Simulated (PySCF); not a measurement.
Simulated outer-valence photoelectron spectrum of `Clc1ncon1`. Method used: EOM-IP-CCSD/aug-cc-pVDZ in PySCF, restricted Hartree–Fock reference, frozen core, non-relativistic, gas phase, PBE0-D3(BJ)/def2-SVP geometry.

Each root has a Gaussian of 0.3 eV full width with its one-hole share as area; cross sections and vibrations are left out, and the highest printed point is 100.

ionisation energy (eV), intensity and a bar:
```
     10.4          0 
     10.5          3 #
     10.6         16 #####
     10.7         49 ###############
     10.8         81 ########################
     10.9         72 ######################
     11.0         35 ##########
     11.1          9 ###
     11.2          1 
     11.3          1 
     11.4          6 ##
     11.5         27 ########
     11.6         64 ###################
     11.7         82 #########################
     11.8         61 ##################
     11.9         41 ############
     12.0         60 ##################
     12.1         91 ###########################
     12.2        100 ##############################
     12.3        100 ##############################
     12.4         88 ##########################
     12.5         52 ################
     12.6         26 ########
     12.7         38 ############
     12.8         72 ######################
     12.9         79 ########################
     13.0         47 ##############
     13.1         15 ####
     13.2          3 #
     13.3          0 
     13.4          0 
     13.5          0 
     13.6          3 #
     13.7         18 #####
     13.8         52 ################
     13.9         81 ########################
     14.0         68 #####################
     14.1         31 #########
     14.2          8 ##
     14.3          1 
     14.4          0 
     14.5          0 
     14.6          0 
     14.7          0 
     14.8          0 
     14.9          0 
     15.0          2 #
     15.1         14 ####
     15.2         45 #############
     15.3         78 ########################
     15.4         74 ######################
     15.5         38 ###########
     15.6         11 ###
     15.7          2 
     15.8          1 
     15.9          5 ##
     16.0         24 #######
     16.1         61 ##################
     16.2         83 #########################
     16.3         61 ##################
     16.4         24 #######
     16.5          5 ##
     16.6          1
```

Question: Where are the maxima, and how many lines lie under the curve?

Answer: 7 maxima, at 10.8, 11.7, 12.3, 12.9, 13.9, 15.3 and 16.2 eV, from 8 lines. At this width some lines have no maximum of their own.

Question: List the lines with their holes.

Answer: 
```csv
E (eV),leading hole (HF orbital),area,Koopmans (eV)
10.83,HOMO,0.95,11.31
11.69,HOMO-3,0.94,13.69
12.11,HOMO-1,0.94,12.88
12.37,HOMO-2,0.95,13.36
12.86,HOMO-4,0.94,14.96
13.92,HOMO-5,0.94,15.08
15.34,HOMO-6,0.95,16.81
16.20,HOMO-7,0.95,17.75
```

The widest gap, 1.42 eV, lies between 13.92 and 15.34 eV. Only orbitals with −ε under 21 eV, eight at most, were ionised, so the high end of the curve may lack lines.

The PySCF run behind this (7 atoms in its input) took 7.2 min (wall time) on one thread of Arm Neoverse V1, with a peak memory of 2.5 GiB. The host was shared with other jobs.
